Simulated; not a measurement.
Input file:

```yaml
crystal:
  periodic: [false, false, false]
  atoms:
    - {symbol: Ge, position_ang: [0.000000, 0.000000, 2.131984]}
    - {symbol: Ge, position_ang: [0.000000, 0.000000, -0.251757]}
    - {symbol: O, position_ang: [0.000000, 0.000000, -1.880227]}
basis:
  gaussian: {orbitals: cc-pVDZ}
magnetization: {spin_polarized: false}
correlation: {method: bccd_t, electrons: outside_noble_gas}
```

```sh
$ dft run in.yaml --threads 1 --pin off --events-out ev --progress --plain --max-ram 2393MiB
```

Log:

```
789 factors; integrals over basis functions are off by at most 5.9e-4 eV
mean field evaluation 1: about -114973.9758 eV, gradient 4.8e1 eV
mean field evaluation 2: about -114974.0272 eV, gradient 4.8e1 eV
mean field evaluation 4: about -114979.8291 eV, gradient 3.9e0 eV
mean field evaluation 8: about -114979.9421 eV, gradient 2.8e-1 eV
mean field evaluation 16: about -114973.9751 eV, gradient 4.8e1 eV
mean field evaluation 32: about -114965.8264 eV, gradient 2.6e-3 eV
mean field evaluation 64: about -114979.9425 eV, gradient 3.3e-1 eV
mean field evaluation 96: about -114979.9428 eV, gradient 1.4e-4 eV
mean field evaluation 128: about -114979.9421 eV, gradient 3.7e-1 eV
mean field evaluation 160: about -114965.7683 eV, gradient 2.2e0 eV
mean field evaluation 192: about -114979.9404 eV, gradient 3.4e-1 eV
mean field evaluation 224: about -114979.9428 eV, gradient 5.3e-4 eV
mean field -114979.94275985 eV, -4225.4349602200 hartree, gradient 2.7e-6 eV, S^2 0.000000; 5 other end points of the search recorded, 0 dependent functions left out; unrestricted orbitals would lower it
determinant -114979.94275985 eV, -4225.4349602200 hartree, with singles and doubles -114989.84201194 eV, -4225.7987510246 hartree
determinant -114965.82643488 eV, -4224.9161948457 hartree, with no singles and doubles
29 core orbitals not correlated: weight in the atoms' cores, before any rotation towards them, 0.991 or more for the frozen orbitals, at most 0.011 for the correlated occupied ones
reference -114979.94275985 eV, -4225.4349602200 hartree; 7, 7 occupied and 32, 32 virtual orbitals, 789 factors
second order -9.56866049 eV of doubles, -0.00000000 eV of singles
cycle   1  -9.75685236 eV  change    1.4e-1 eV  update   4.8e-2
cycle   2  -9.80866327 eV  change   -5.2e-2 eV  update   2.5e-2
cycle   3  -9.82471968 eV  change   -1.6e-2 eV  update   6.7e-3
cycle   4  -9.81523271 eV  change    9.5e-3 eV  update   3.3e-3
cycle   5  -9.81715980 eV  change   -1.9e-3 eV  update   2.2e-3
cycle   6  -9.81885947 eV  change   -1.7e-3 eV  update   1.5e-3
cycle   7  -9.81871898 eV  change    1.4e-4 eV  update   7.4e-4
cycle   8  -9.81900059 eV  change   -2.8e-4 eV  update   3.2e-4
cycle   9  -9.81895052 eV  change    5.0e-5 eV  update   2.0e-4
cycle  10  -9.81896796 eV  change   -1.7e-5 eV  update   1.1e-4
cycle  11  -9.81897625 eV  change   -8.3e-6 eV  update   7.4e-5
cycle  12  -9.81896761 eV  change    8.6e-6 eV  update   2.7e-5
cycle  13  -9.81897663 eV  change   -9.0e-6 eV  update   9.3e-6
perturbative correction -0.64985457 eV, -0.0238817149 hartree
Total energy: -114990.41159105 eV, -4225.8196826706 hartree
```

The singles that turn the determinant into the Brueckner one have T1 = 0.032.

Ran on 1 thread of Arm Neoverse V1, shared host: 9 s wall, 0.16 GiB peak host memory.
